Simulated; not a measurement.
## Nudged elastic band run: C2H4ClN

The input (input.yaml):

```yaml
crystal:
  periodic: [false, false, false]
  atoms:
    - { symbol: "N", position_ang: [-0.671852, 1.538957, -0.220598] }
    - { symbol: C, position_ang: [0.074585, 0.704155, 0.384604] }
    - { symbol: C, position_ang: [0.322385, -0.756622, 0.069934] }
    - { symbol: Cl, position_ang: [-0.589856, -1.333938, -1.362503] }
    - { symbol: H, position_ang: [-1.127163, 1.05416, -1.022472] }
    - { symbol: H, position_ang: [0.645865, 1.051783, 1.277305] }
    - { symbol: H, position_ang: [0.035391, -1.387533, 0.937009] }
    - { symbol: H, position_ang: [1.402745, -0.927963, -0.119078] }
basis:
  gaussian: { orbitals: def2-SVP }
hamiltonian:
  xc: pbe
  dispersion: d4
neb:
  order_check: false
  images: 9
  f_tol: 0.05
  max_iterations: 60
  optimiser: fire
  climbing: immediate
  final_atoms:
    - { symbol: "N", position_ang: [-0.75862774, 1.53884407, 0.21127298] }
    - { symbol: C, position_ang: [0.21587038, 0.74171685, -0.00658177] }
    - { symbol: C, position_ang: [0.18992177, -0.76584094, 0.03494895] }
    - { symbol: Cl, position_ang: [0.89724289, -1.45663353, -1.4766595] }
    - { symbol: H, position_ang: [-1.62502252, 0.99819293, 0.40501043] }
    - { symbol: H, position_ang: [1.2105661, 1.18090622, -0.24392005] }
    - { symbol: H, position_ang: [-0.84398439, -1.15111641, 0.14233899] }
    - { symbol: H, position_ang: [0.80613352, -1.14307019, 0.87779098] }
  initial_path:
    images:
      - { positions_ang: [[-0.671852, 1.538957, -0.220598], [0.074585, 0.704155, 0.384604], [0.322385, -0.756622, 0.069934], [-0.589856, -1.333938, -1.362503], [-1.127163, 1.05416, -1.022472], [0.645865, 1.051783, 1.277305], [0.035391, -1.387533, 0.937009], [1.402745, -0.927963, -0.119078]] }
      - { positions_ang: [[-0.68844664, 1.51883945, -0.18411064], [0.10098249, 0.70787341, 0.35673984], [0.30580105, -0.75731913, 0.06165659], [-0.45219591, -1.30933414, -1.41151373], [-1.21615978, 1.02319063, -0.90573803], [0.73843385, 1.08370686, 1.1561805], [-0.07271785, -1.35626837, 0.88442494], [1.37640278, -0.96768972, -0.01343847]] }
      - { positions_ang: [[-0.70504128, 1.4987219, -0.14762329], [0.12737999, 0.71159182, 0.32887568], [0.2892171, -0.75801625, 0.05337918], [-0.31453581, -1.28473028, -1.46052445], [-1.30515656, 0.99222126, -0.78900406], [0.8310027, 1.11563072, 1.035056], [-0.18082669, -1.32500373, 0.83184088], [1.35006056, -1.00741645, 0.09220106]] }
      - { positions_ang: [[-0.72163592, 1.47860435, -0.11113593], [0.15377748, 0.71531024, 0.30101151], [0.27263316, -0.75871338, 0.04510177], [-0.17687572, -1.26012641, -1.50953518], [-1.39415334, 0.96125189, -0.67227008], [0.92357155, 1.14755458, 0.9139315], [-0.28893554, -1.2937391, 0.77925683], [1.32371834, -1.04714317, 0.19784059]] }
      - { positions_ang: [[-0.73823056, 1.4584868, -0.07464858], [0.18017497, 0.71902865, 0.27314735], [0.25604921, -0.75941051, 0.03682435], [-0.03921562, -1.23552255, -1.55854591], [-1.48315012, 0.93028252, -0.55553611], [1.01614039, 1.17947844, 0.792807], [-0.39704438, -1.26247447, 0.72667277], [1.29737611, -1.08686989, 0.30348012]] }
      - { positions_ang: [[-0.7548252, 1.43836925, -0.03816122], [0.20657246, 0.72274706, 0.24528319], [0.23946526, -0.76010763, 0.02854694], [0.09844447, -1.21091869, -1.60755664], [-1.5721469, 0.89931315, -0.43880214], [1.10870924, 1.21140231, 0.6716825], [-0.50515323, -1.23120983, 0.67408871], [1.27103389, -1.12659661, 0.40911965]] }
      - { positions_ang: [[-0.75558571, 1.45846422, 0.01172562], [0.20843205, 0.72654102, 0.1949102], [0.22955656, -0.7612543, 0.02982734], [0.25820415, -1.26006166, -1.58137721], [-1.58272202, 0.91908911, -0.27003963], [1.12908061, 1.20530309, 0.48856199], [-0.57291946, -1.21519115, 0.56773877], [1.17805382, -1.12989133, 0.50285392]] }
      - { positions_ang: [[-0.75634622, 1.47855918, 0.06161246], [0.21029163, 0.73033498, 0.1445372], [0.21964787, -0.76240096, 0.03110774], [0.41796384, -1.30920463, -1.55519778], [-1.59329715, 0.93886506, -0.10127711], [1.14945199, 1.19920387, 0.30544148], [-0.6406857, -1.19917246, 0.46138882], [1.08507374, -1.13318604, 0.59658818]] }
      - { positions_ang: [[-0.75710673, 1.49865414, 0.1114993], [0.21215121, 0.73412894, 0.09416421], [0.20973917, -0.76354762, 0.03238815], [0.57772352, -1.35834759, -1.52901836], [-1.60387227, 0.95864102, 0.0674854], [1.16982336, 1.19310466, 0.12232097], [-0.70845193, -1.18315378, 0.35503888], [0.99209367, -1.13648076, 0.69032245]] }
      - { positions_ang: [[-0.75786723, 1.51874911, 0.16138614], [0.21401079, 0.73792289, 0.04379122], [0.19983047, -0.76469428, 0.03366855], [0.73748321, -1.40749056, -1.50283893], [-1.61444739, 0.97841697, 0.23624791], [1.19019473, 1.18700544, -0.06079954], [-0.77621816, -1.1671351, 0.24868893], [0.89911359, -1.13977548, 0.78405672]] }
      - { positions_ang: [[-0.75862774, 1.53884407, 0.21127298], [0.21587038, 0.74171685, -0.00658177], [0.18992177, -0.76584094, 0.03494895], [0.89724289, -1.45663353, -1.4766595], [-1.62502252, 0.99819293, 0.40501043], [1.2105661, 1.18090622, -0.24392005], [-0.84398439, -1.15111641, 0.14233899], [0.80613352, -1.14307019, 0.87779098]] }
```

Run as:

```bash
$ dft run input.yaml --threads 1 --pin off --max-ram 2048MiB --backend cpu --events-out ev --progress --plain --runs-dir out
```

Output, in part (warnings, iteration lines, the closing report on the highest movable image, with atoms numbered from 0):

```
NEB end point (image 0): max|allowed force component| = 5.214e-3 eV/Å (the criterion of neb.relax_end_points is 1.000e-2)
NEB end point (image 10): max|allowed force component| = 5.426e-3 eV/Å (the criterion of neb.relax_end_points is 1.000e-2)
NEB iter   1: max|band force component| = 3.269e0 eV/Å  barrier→ = 0.5949 eV  barrier← = 0.4803 eV  CI = image 7  Δτ_max = 0.0619 Å  (295 SCF iters)
NEB iter   2: max|band force component| = 3.227e0 eV/Å  barrier→ = 0.3763 eV  barrier← = 0.2617 eV  CI = image 6  Δτ_max = 0.0150 Å  (263 SCF iters)
NEB iter   3: max|band force component| = 2.072e0 eV/Å  barrier→ = 0.2914 eV  barrier← = 0.1768 eV  CI = image 7  Δτ_max = 0.0241 Å  (286 SCF iters)
NEB iter   4: max|band force component| = 1.067e0 eV/Å  barrier→ = 0.2395 eV  barrier← = 0.1250 eV  CI = image 6  Δτ_max = 0.0011 Å  (278 SCF iters)
NEB iter   5: max|band force component| = 9.627e-1 eV/Å  barrier→ = 0.2367 eV  barrier← = 0.1222 eV  CI = image 6  Δτ_max = 0.0020 Å  (194 SCF iters)
NEB iter   6: max|band force component| = 7.705e-1 eV/Å  barrier→ = 0.2319 eV  barrier← = 0.1173 eV  CI = image 6  Δτ_max = 0.0027 Å  (261 SCF iters)
NEB iter   7: max|band force component| = 6.801e-1 eV/Å  barrier→ = 0.2263 eV  barrier← = 0.1117 eV  CI = image 6  Δτ_max = 0.0031 Å  (273 SCF iters)
NEB iter   8: max|band force component| = 6.089e-1 eV/Å  barrier→ = 0.2207 eV  barrier← = 0.1062 eV  CI = image 6  Δτ_max = 0.0034 Å  (282 SCF iters)
NEB iter   9: max|band force component| = 5.234e-1 eV/Å  barrier→ = 0.2157 eV  barrier← = 0.1011 eV  CI = image 6  Δτ_max = 0.0038 Å  (288 SCF iters)
NEB iter  10: max|band force component| = 4.848e-1 eV/Å  barrier→ = 0.2110 eV  barrier← = 0.0964 eV  CI = image 6  Δτ_max = 0.0046 Å  (284 SCF iters)
NEB iter  11: max|band force component| = 4.291e-1 eV/Å  barrier→ = 0.2059 eV  barrier← = 0.0913 eV  CI = image 6  Δτ_max = 0.0053 Å  (289 SCF iters)
NEB iter  12: max|band force component| = 3.173e-1 eV/Å  barrier→ = 0.2006 eV  barrier← = 0.0860 eV  CI = image 6  Δτ_max = 0.0058 Å  (287 SCF iters)
NEB iter  13: max|band force component| = 1.823e-1 eV/Å  barrier→ = 0.1968 eV  barrier← = 0.0822 eV  CI = image 6  Δτ_max = 0.0064 Å  (287 SCF iters)
NEB iter  14: max|band force component| = 2.610e-1 eV/Å  barrier→ = 0.1963 eV  barrier← = 0.0817 eV  CI = image 6  Δτ_max = 0.0002 Å  (289 SCF iters)
NEB iter  15: max|band force component| = 2.440e-1 eV/Å  barrier→ = 0.1962 eV  barrier← = 0.0816 eV  CI = image 6  Δτ_max = 0.0003 Å  (167 SCF iters)
NEB iter  16: max|band force component| = 2.114e-1 eV/Å  barrier→ = 0.1960 eV  barrier← = 0.0814 eV  CI = image 6  Δτ_max = 0.0004 Å  (169 SCF iters)
NEB iter  17: max|band force component| = 1.662e-1 eV/Å  barrier→ = 0.1958 eV  barrier← = 0.0812 eV  CI = image 6  Δτ_max = 0.0005 Å  (179 SCF iters)
NEB iter  18: max|band force component| = 1.305e-1 eV/Å  barrier→ = 0.1955 eV  barrier← = 0.0809 eV  CI = image 6  Δτ_max = 0.0006 Å  (185 SCF iters)
NEB iter  19: max|band force component| = 1.279e-1 eV/Å  barrier→ = 0.1953 eV  barrier← = 0.0807 eV  CI = image 6  Δτ_max = 0.0006 Å  (188 SCF iters)
NEB iter  20: max|band force component| = 1.248e-1 eV/Å  barrier→ = 0.1951 eV  barrier← = 0.0806 eV  CI = image 6  Δτ_max = 0.0007 Å  (186 SCF iters)
NEB iter  21: max|band force component| = 1.206e-1 eV/Å  barrier→ = 0.1950 eV  barrier← = 0.0804 eV  CI = image 6  Δτ_max = 0.0008 Å  (188 SCF iters)
NEB iter  22: max|band force component| = 1.225e-1 eV/Å  barrier→ = 0.1948 eV  barrier← = 0.0802 eV  CI = image 6  Δτ_max = 0.0010 Å  (187 SCF iters)
NEB iter  23: max|band force component| = 1.330e-1 eV/Å  barrier→ = 0.1945 eV  barrier← = 0.0800 eV  CI = image 6  Δτ_max = 0.0012 Å  (185 SCF iters)
NEB iter  24: max|band force component| = 1.135e-1 eV/Å  barrier→ = 0.1942 eV  barrier← = 0.0796 eV  CI = image 6  Δτ_max = 0.0014 Å  (189 SCF iters)
NEB iter  25: max|band force component| = 1.076e-1 eV/Å  barrier→ = 0.1938 eV  barrier← = 0.0792 eV  CI = image 6  Δτ_max = 0.0017 Å  (197 SCF iters)
NEB iter  26: max|band force component| = 1.039e-1 eV/Å  barrier→ = 0.1934 eV  barrier← = 0.0788 eV  CI = image 6  Δτ_max = 0.0021 Å  (254 SCF iters)
NEB iter  27: max|band force component| = 9.785e-2 eV/Å  barrier→ = 0.1931 eV  barrier← = 0.0785 eV  CI = image 6  Δτ_max = 0.0024 Å  (254 SCF iters)
NEB iter  28: max|band force component| = 1.090e-1 eV/Å  barrier→ = 0.1928 eV  barrier← = 0.0782 eV  CI = image 6  Δτ_max = 0.0027 Å  (236 SCF iters)
NEB iter  29: max|band force component| = 7.924e-2 eV/Å  barrier→ = 0.1924 eV  barrier← = 0.0778 eV  CI = image 6  Δτ_max = 0.0032 Å  (244 SCF iters)
NEB iter  30: max|band force component| = 6.671e-2 eV/Å  barrier→ = 0.1921 eV  barrier← = 0.0775 eV  CI = image 6  Δτ_max = 0.0038 Å  (270 SCF iters)
NEB iter  31: max|band force component| = 9.132e-2 eV/Å  barrier→ = 0.1919 eV  barrier← = 0.0773 eV  CI = image 6  Δτ_max = 0.0043 Å  (269 SCF iters)
NEB iter  32: max|band force component| = 3.984e-2 eV/Å  barrier→ = 0.1916 eV  barrier← = 0.0770 eV  CI = image 6  Δτ_max = 0.0000 Å  (525 SCF iters)
Total energy: -16134.79514560 eV, -592.9427850437 hartree
Atom 0 at    -0.797479     1.495372     0.004850 Å, force     0.035419    -0.000334     0.007041 eV/Å
Atom 1 at     0.217386     0.745131     0.203878 Å, force    -0.038528     0.029069    -0.012162 eV/Å
Atom 2 at     0.273663    -0.764677     0.081523 Å, force    -0.002827    -0.024027     0.017266 eV/Å
Atom 3 at     0.246034    -1.278498    -1.653023 Å, force     0.010678     0.008292    -0.037392 eV/Å
Atom 4 at    -1.615583     0.919590    -0.278493 Å, force     0.000457    -0.020048     0.006211 eV/Å
Atom 5 at     1.173238     1.237118     0.489830 Å, force     0.007819     0.024540    -0.008176 eV/Å
Atom 6 at    -0.603640    -1.235964     0.567337 Å, force    -0.015652     0.001752     0.016425 eV/Å
Atom 7 at     1.198481    -1.175074     0.528299 Å, force     0.002635    -0.019244     0.010786 eV/Å
Dipole moment:     0.054527    -0.312038     0.281369 e Å
```

The forces met the threshold. Another band between the same ends (9 images) ends at a top of the same energy, where a vibrational analysis finds 1 clearly imaginary mode.

Final band (atoms are numbered from 1 in the order of the input):

| image | path coordinate (Å) | energy (kcal/mol) | dihedral N1–C2–C3–Cl4 (°) |
| --- | --- | --- | --- |
| 0 | 0.00 | 0.0 | 0 |
| 1 | 0.32 | 0.3 | 12 |
| 2 | 0.65 | 1.2 | 25 |
| 3 | 0.98 | 2.4 | 37 |
| 4 | 1.31 | 3.5 | 49 |
| 5 | 1.64 | 4.3 | 61 |
| 6 | 1.98 | 4.4 | 74 |
| 7 | 2.34 | 4.0 | 87 |
| 8 | 2.71 | 3.4 | 101 |
| 9 | 3.07 | 2.9 | 115 |
| 10 | 3.44 | 2.6 | 129 |

The run took 9.7 min on 1 thread of Intel(R) Xeon(R) Processor @ 2.70GHz (shared host), peak memory 0.12 GiB.
